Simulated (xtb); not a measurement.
C₂H₆O, charge -1, doublet, at the geometry of the source list (a state made from the parent by changing its charge; the spin is typed, not shown lowest). Base run: GFN2-xTB (xtb 6.7.1).

Geometry (Å):
```xyz
9

C      1.1664     0.0549    -0.0803
O     -0.0354     0.2529    -0.7783
C     -1.1701    -0.0284    -0.0011
H      1.2691    -0.9873     0.2480
H      1.2275     0.7068     0.8005
H      1.9715     0.2995    -0.7696
H     -1.1760    -1.0745     0.3310
H     -2.0354     0.1566    -0.6337
H     -1.2176     0.6196     0.8834
```
Charge -1, spin multiplicity 2.
All else is at xtb's defaults.
Base energy -11.20051 Eh.

Variants of this job, named by their change:

```json
[
 {"change": "base", "ΔE vs base (kJ/mol)": "0.00", "G_solv (kcal/mol)": "-", "SCF cycles": "9"},
 {"change": "file = coord", "ΔE vs base (kJ/mol)": "0.00", "G_solv (kcal/mol)": "-", "SCF cycles": "9"},
 {"change": "alpb = hexane", "ΔE vs base (kJ/mol)": "-162.1", "G_solv (kcal/mol)": "-39.18", "SCF cycles": "9"},
 {"change": "alpb = acetone", "ΔE vs base (kJ/mol)": "-236.6", "G_solv (kcal/mol)": "-56.62", "SCF cycles": "9"},
 {"change": "acc = 30", "ΔE vs base (kJ/mol)": "0.00", "G_solv (kcal/mol)": "-", "SCF cycles": "6"},
 {"change": "gbsa = thf", "ΔE vs base (kJ/mol)": "-180.8", "G_solv (kcal/mol)": "-43.69", "SCF cycles": "9"},
 {"change": "etemp = 3000", "ΔE vs base (kJ/mol)": "-8.82", "G_solv (kcal/mol)": "-", "SCF cycles": "9"},
 {"change": "alpb = ether", "ΔE vs base (kJ/mol)": "-219.2", "G_solv (kcal/mol)": "-52.52", "SCF cycles": "9"},
 {"change": "etemp = 5000", "ΔE vs base (kJ/mol)": "-28.7", "G_solv (kcal/mol)": "-", "SCF cycles": "9"}
]
```

ALPB and GBSA are two models with their own fitted parameters for each solvent, which aren't always the measured dielectric constant.
